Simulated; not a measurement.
Species: HO, charge 0, multiplicity 2. SMILES: [OH]

Atoms: O1, H2. Bonds: O1-H2.

Optimised bond lengths (Å) and angles (degrees) at several levels: HF/def2-TZVP with the program; SVWN5/def2-TZVP with the program; PBE/def2-TZVP with the program; r2SCAN/def2-TZVP with the program; B3LYP-D3(BJ)/def2-TZVP with the program.

```tsv
coordinate	HF/def2-TZVP	SVWN5/def2-TZVP	PBE/def2-TZVP	r2SCAN/def2-TZVP	B3LYP-D3(BJ)/def2-TZVP
O1-H2	0.953	0.988	0.986	0.976	0.977
```
